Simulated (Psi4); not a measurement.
# doublet CH5N− at 3 levels

Aim: a comparison of 3 runs (UHF/aug-cc-pVDZ, U-wB97M-V/aug-cc-pVDZ, UCAM-B3LYP/aug-cc-pVDZ) of doublet CH5N−. 

The results are computed with Psi4 1.11.

### 1 The system as given

The species is CH5N− (7 atoms), meant as a doublet with charge -1. SMILES of the parent species: `CN`. The coordinates come from a PBE0-D4/def2-TZVP relaxation. That shape belongs to the parent species and isn't relaxed for this state.

Bond lengths: C1–N2 1.453 Å, C1–H3 1.100 Å, C1–H4 1.092 Å, C1–H5 1.092 Å, N2–H6 1.012 Å, N2–H7 1.012 Å. Angles: C1–N2–H6 110.6°, C1–N2–H7 110.6°, N2–C1–H3 115.4°, N2–C1–H4 109.4°, N2–C1–H5 109.4°, H6–N2–H7 106.7°, H3–C1–H4 107.7°, H3–C1–H5 107.7°, H4–C1–H5 106.9°.

### 2 A single-point energy at UHF/aug-cc-pVDZ (run 1)

File run.py:

```python
import psi4

psi4.set_memory('1600 MB')
psi4.set_num_threads(1)
psi4.set_output_file('psi4.out', False)

geom = psi4.geometry("""
-1 2
C
N 1 1.452965
H 1 1.099826 2 115.35561
H 1 1.092377 3 107.73623 2 122.46097
H 1 1.092331 4 106.94629 3 -115.59514
H 2 1.011827 1 110.64771 5 -179.34126
H 2 1.011904 6 106.74206 1 120.44871
symmetry c1
""")

options = {'basis': 'aug-cc-pVDZ', 'reference': 'uhf', 'puream': True, 'e_convergence': 1e-09, 'd_convergence': 1e-08, 'scf_type': 'pk', 'maxiter': 100}
psi4.set_options(options)

E, wfn = psi4.energy("hf", molecule=geom, return_wfn=True)
psi4.oeprop(wfn, "LOWDIN_CHARGES", "QUADRUPOLE", "MAYER_INDICES")
print('E =', round(E, 9))
```

On the command line:

```console
$ python run.py
```

psi4.out:

```text
[...]
  Running in c1 symmetry.
[...]
  Nuclear repulsion =   42.140878594563354
[...]
  Multiplicity = 2
[...]
  Nalpha       = 10
  Nbeta        = 9
[...]
    Number of basis functions: 91
[...]
   @UHF iter   1:   -94.97350194543489   -3.57555e-01   6.07304e-03 ADIIS/DIIS
[...]
   @UHF iter  17:   -95.19538807546749   -2.14442e-11   9.46866e-09 DIIS
[...]
   @S^2 Observed:                7.501920554E-01
[...]
    Orbital Energies [Eh]
    ---------------------
    Alpha Occupied:
       1A    -15.407807     2A    -11.110537     3A     -1.035552
       4A     -0.759405     5A     -0.524621     6A     -0.466344
       7A     -0.420969     8A     -0.377308     9A     -0.249914
      10A      0.034858
    Alpha Virtual:
      11A      0.136219    12A      0.139146    13A      0.151340
      14A      0.179891    15A      0.222302    16A      0.262969
      17A      0.265293    18A      0.282748    19A      0.289751
      20A      0.311066    21A      0.325011    22A      0.400987
      23A      0.421335    24A      0.427241    25A      0.448171
[...]
  @UHF Final Energy:   -95.19538807546749
   => Energetics <=
    Nuclear Repulsion Energy =             42.1408785945633539
    One-Electron Energy =                -214.0111043099862229
    Two-Electron Energy =                  76.6748376399553706
    Total Energy =                        -95.1953880754674913
  UHF NO Occupations:
  HONO-2 :    8  A 1.9999791
  HONO-1 :    9  A 1.9999688
[...]
 Multipole Moments:
 ------------------------------------------------------------------------------------
     Multipole            Electronic (a.u.)      Nuclear  (a.u.)        Total (a.u.)
 ------------------------------------------------------------------------------------
 L = 1.  Multiply by 2.5417464519 to convert [e a0] to [Debye]
 Dipole X            :          0.0004370           -0.0001713            0.0002656
 Dipole Y            :         -2.3078262            0.6973995           -1.6104268
 Dipole Z            :          1.2063542           -1.1706393            0.0357149
 Magnitude           :                                                    1.6108228
 L = 2.  Multiply by 1.3450342976 to convert [e a0^2] to [Debye ang]
 Quadrupole XX       :        -39.5565794           10.2127032          -29.3438762
 Quadrupole XY       :         -0.0006814            0.0003893           -0.0002921
[...]
```

The script printed:

```text
E = -95.195388075
```

It took 2.8 s on 1 thread of Intel Xeon 6975P-C (Granite Rapids), shared host; peak memory 0.34 GiB.

### 3 A single-point energy at U-wB97M-V/aug-cc-pVDZ (run 2)

File input.json:

```json
{
 "schema_name": "qcschema_input",
 "schema_version": 1,
 "molecule": {
  "schema_name": "qcschema_molecule",
  "schema_version": 2,
  "symbols": ["C", "N", "H", "H", "H", "H", "H"],
  "geometry": [-0.89535224, -0.2615381, -0.5319579, 1.51480446, 0.73869394, 0.3221983, -1.8602464, -1.52387515, 0.80785792, -0.61831839, -1.30523383, -2.29129293, -2.17412991, 1.30258822, -0.95525656, 2.73632343, -0.68143524, 0.70581271, 1.29691904, 1.73061118, 1.94244948],
  "molecular_charge": -1,
  "molecular_multiplicity": 2,
  "fix_symmetry": "c1"
 },
 "driver": "energy",
 "model": {
  "method": "wb97m-v",
  "basis": "aug-cc-pVDZ"
 },
 "keywords": {
  "reference": "uks",
  "puream": true,
  "e_convergence": 1e-09,
  "d_convergence": 1e-08,
  "scf_type": "pk",
  "dft_radial_points": 99,
  "dft_spherical_points": 590,
  "maxiter": 100
 }
}
```

On the command line:

```console
$ psi4 --qcschema input.json -n 1 --memory 1600MB
```

stdout:

```text
[...]
  Running in c1 symmetry.
[...]
  Nuclear repulsion =   42.140878610050962
[...]
  Multiplicity = 2
[...]
  Nalpha       = 10
  Nbeta        = 9
[...]
    Number of basis functions: 91
[...]
   @UKS iter   1:   -95.35862049282485   -1.02737e-01   9.10608e-03 ADIIS/DIIS
[...]
   @UKS iter  16:   -95.77875904417903   -1.85452e-11   8.13569e-09 DIIS
[...]
   @S^2 Observed:                7.506830926E-01
[...]
    Orbital Energies [Eh]
    ---------------------
    Alpha Occupied:
       1A    -14.354612     2A    -10.224813     3A     -0.856891
       4A     -0.632024     5A     -0.451872     6A     -0.400436
       7A     -0.361556     8A     -0.320593     9A     -0.196215
      10A      0.040883
    Alpha Virtual:
      11A      0.124992    12A      0.125363    13A      0.130458
      14A      0.137836    15A      0.154794    16A      0.160988
      17A      0.178457    18A      0.197804    19A      0.201575
      20A      0.229895    21A      0.246542    22A      0.323557
      23A      0.350987    24A      0.351323    25A      0.370588
[...]
  @UKS Final Energy:   -95.77875904417903
   => Energetics <=
    Nuclear Repulsion Energy =             42.1408786100509616
    One-Electron Energy =                -214.2173908314583741
    Two-Electron Energy =                  86.0296688464481889
    DFT Exchange-Correlation Energy =      -9.8067572434111803
    Empirical Dispersion Energy =           0.0000000000000000
    VV10 Nonlocal Energy =                  0.0748415741913952
    Total Energy =                        -95.7787590441790258
[...]
 Multipole Moments:
 ------------------------------------------------------------------------------------
     Multipole            Electronic (a.u.)      Nuclear  (a.u.)        Total (a.u.)
 ------------------------------------------------------------------------------------
 L = 1.  Multiply by 2.5417464519 to convert [e a0] to [Debye]
 Dipole X            :          1.1344692           -1.0956830            0.0387862
 Dipole Y            :          1.1039952           -0.7749266            0.3290686
 Dipole Z            :         -0.8328256            0.2360721           -0.5967535
 Magnitude           :                                                    0.6825725
[...]
```

The result, in JSON:

```text
{
 "driver": "energy",
 "model": {
  "method": "wb97m-v",
  "basis": "aug-cc-pVDZ"
 },
 "success": true,
 "return_result": -95.77875904417903,
 "properties": {
  "calcinfo_nbasis": 91,
  "calcinfo_nmo": 91,
  "calcinfo_nalpha": 10,
  "calcinfo_nbeta": 9,
  "calcinfo_natom": 7,
  "nuclear_repulsion_energy": 42.14087861005096,
  "return_energy": -95.77875904417903,
  "scf_one_electron_energy": -214.21739083145837,
  "scf_two_electron_energy": 86.02966884644819,
  "scf_vv10_energy": 0.07484157419139516,
  "scf_xc_energy": -9.80675724341118,
  "scf_dipole_moment": [0.038786203435522415, 0.32906859352394346, -0.5967534897131209],
  "scf_total_energy": -95.77875904417903,
  "scf_iterations": 16
 }
}
```

Run time: 2.3 min. Hardware: 1 thread of Intel Xeon 6975P-C (Granite Rapids), shared host; peak memory 0.98 GiB.

### 4 The energy at UCAM-B3LYP/aug-cc-pVDZ (run 3)

File ch5n.inp:

```
memory 1600 MB

molecule {
  -1 2
  C     -0.89535224    -0.26153810    -0.53195790
  N      1.51480446     0.73869394     0.32219830
  H     -1.86024640    -1.52387515     0.80785792
  H     -0.61831839    -1.30523383    -2.29129293
  H     -2.17412991     1.30258822    -0.95525656
  H      2.73632343    -0.68143524     0.70581271
  H      1.29691904     1.73061118     1.94244948
  units au
  symmetry c1
}

set {
  basis                aug-cc-pVDZ
  reference            uks
  puream               true
  e_convergence        1e-09
  d_convergence        1e-08
  scf_type             pk
  dft_radial_points    99
  dft_spherical_points 590
  maxiter              100
}

e, wfn = energy('cam-b3lyp', return_wfn=True)
oeprop(wfn, 'QUADRUPOLE', 'LOWDIN_CHARGES', 'MAYER_INDICES')
```

On the command line:

```console
$ psi4 -n 1 ch5n.inp ch5n.out
```

ch5n.out:

```text
[...]
  Running in c1 symmetry.
[...]
  Nuclear repulsion =   42.140878610050962
[...]
  Multiplicity = 2
[...]
  Nalpha       = 10
  Nbeta        = 9
[...]
    Number of basis functions: 91
[...]
   @UKS iter   1:   -95.24774382686324    1.31683e-02   1.05209e-02 ADIIS/DIIS
[...]
   @UKS iter  17:   -95.79131064859862   -1.56604e-11   7.17342e-09 DIIS
[...]
   @S^2 Observed:                7.500842025E-01
[...]
    Orbital Energies [Eh]
    ---------------------
    Alpha Occupied:
       1A    -14.240350     2A    -10.129569     3A     -0.817255
       4A     -0.596188     5A     -0.417875     6A     -0.367458
       7A     -0.329476     8A     -0.289722     9A     -0.162297
      10A      0.042262
    Alpha Virtual:
      11A      0.116609    12A      0.120436    13A      0.131319
      14A      0.157179    15A      0.191880    16A      0.231739
      17A      0.233663    18A      0.241469    19A      0.255250
      20A      0.268978    21A      0.282663    22A      0.334493
      23A      0.351966    24A      0.360233    25A      0.372548
[...]
  @UKS Final Energy:   -95.79131064859862
   => Energetics <=
    Nuclear Repulsion Energy =             42.1408786100509616
    One-Electron Energy =                -214.2744423889228358
    Two-Electron Energy =                  86.5529784957198984
    DFT Exchange-Correlation Energy =     -10.2107253654466668
    Empirical Dispersion Energy =           0.0000000000000000
    VV10 Nonlocal Energy =                  0.0000000000000000
    Total Energy =                        -95.7913106485986248
[...]
 Multipole Moments:
 ------------------------------------------------------------------------------------
     Multipole            Electronic (a.u.)      Nuclear  (a.u.)        Total (a.u.)
 ------------------------------------------------------------------------------------
 L = 1.  Multiply by 2.5417464519 to convert [e a0] to [Debye]
 Dipole X            :          1.0947720           -1.0956830           -0.0009110
 Dipole Y            :          1.3453156           -0.7749266            0.5703890
 Dipole Z            :         -1.3495110            0.2360721           -1.1134389
 Magnitude           :                                                    1.2510358
 L = 2.  Multiply by 1.3450342976 to convert [e a0^2] to [Debye ang]
 Quadrupole XX       :        -69.0026891           37.4964669          -31.5062222
 Quadrupole XY       :        -11.0963035            9.6741715           -1.4221319
[...]
```

Wall time 31 s (1 thread of Intel Xeon 6975P-C (Granite Rapids), shared host); peak memory 0.97 GiB.

### 5 Overview of the runs

```csv
run,level,integration grid,energy (Eh),HOMO energy (eV),LUMO energy (eV),⟨S²⟩,wall time
1,UHF/aug-cc-pVDZ,–,-95.195388,0.95,3.71,0.750,2.8 s
2,U-wB97M-V/aug-cc-pVDZ,99 radial × 590 angular,-95.778759,1.11,3.40,0.751,2.3 min
3,UCAM-B3LYP/aug-cc-pVDZ,99 radial × 590 angular,-95.791311,1.15,2.98,0.750,31 s
```

### 6 Summary of results

| quantity | value |
| --- | --- |
| run 3: total energy | -95.79131 Eh |
| run 3: HOMO energy (highest over α and β) | 1.15 eV |
| run 3: LUMO energy (lowest over α and β) | 2.98 eV |
| run 3: ⟨S²⟩ | 0.750 |

**Reading.** Totals of different functionals can't be ranked against each other. In runs 1, 2, 3 the HOMO lies above zero, so the outermost electron may be held by the basis alone. All runs together took 2.8 min, the longest 2.3 min.
